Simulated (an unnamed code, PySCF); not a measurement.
Wanted: the gas-phase enthalpy of formation of [SiH3]c1cnccn1 [pyrazin-2-ylsilane] at 298 K. Reaction (SMILES): [SiH3]c1cnccn1 + 5 C (CH4) + 2 N (NH3) -> C=C (C2H4) + 2 C=N (CH3N) + CC (C2H6) + 2 CN (CH5N) [methanamine] + C[SiH3] [methylsilane]; bond separation energy.

Each molecule is optimised on its own at B3LYP-D3(BJ)/def2-TZVP (unnamed code). Valence correlation only, unless marked. UHF or UKS for open shells. No spin-orbit coupling. Non-relativistic. Basis-set limits of correlation are two-point, X^-3; Hartree-Fock from the larger set. The bracket is a focal-point correction in the basis named. Unstable Hartree-Fock reference: [SiH3]c1cnccn1. Thermal terms are rigid-rotor harmonic-oscillator values from B3LYP-D3(BJ) frequencies (unnamed code or PySCF) at 298.15 K and 1 atm. 1 Eh = 627.5095 kcal/mol. PBE is always shown; the other two functionals were drawn at random. The atomisation route leaves out scalar relativity and anharmonic zero-point terms, the atoms' spin-orbit terms, and in the frozen-core level the core correlation. Atomic data: G2/97 table in ASE, which holds older values for B and Si.

Tabulated enthalpies of formation of the partners: C (CH4) -17.8 kcal/mol, ATcT 1.112; C=C (C2H4) 12.6 kcal/mol, ATcT 1.112; C=N (CH3N) 21.2 kcal/mol, ATcT 1.112; CC (C2H6) -20.0 kcal/mol, ATcT 1.112; CN (CH5N) -5.0 kcal/mol, ATcT 1.112; C[SiH3] -7.0 kcal/mol, G2/97 table; N (NH3) -10.9 kcal/mol, ATcT 1.112. G2/97 and CRC values are older and not checked against later work.

```
level                                                                   computed ΔH of the reaction (kcal/mol)  ΔHf by atomisation and measured atoms (kcal/mol)
----------------------------------------------------------------------  --------------------------------------  ------------------------------------------------
PBE/def2-TZVPD (unnamed code)                                                                                   71.4                                              14.1
PBE0-D4/def2-TZVPD (unnamed code + dftd4)                                                                       72.1                                              41.3
wB97X-V/def2-TZVPD (unnamed code)                                                                               66.8                                              51.3
RI-MP2/CBS(cc-pV(T+d)Z,cc-pV(Q+d)Z)+[CCSD(T)-MP2]/cc-pV(T+d)Z (unnamed code)                                    67.9                                              61.9
```

**Question.** Derive ΔHf from the reaction at each level, and compare how far the levels part by the two routes.

**Answer.** 
The partners sum to 128.8 kcal/mol (products minus other reactants), so ΔHf = (128.8 - ΔH):
- PBE/def2-TZVPD: 57.4
- PBE0-D4/def2-TZVPD: 56.7
- wB97X-V/def2-TZVPD: 62.0
- RI-MP2/CBS(cc-pV(T+d)Z,cc-pV(Q+d)Z)+[CCSD(T)-MP2]/cc-pV(T+d)Z: 60.9
All levels span 5.3 kcal/mol by the reaction and 47.8 by atomisation; without PBE they span 5.3 and 20.6. The target has no sound value in the tables used.
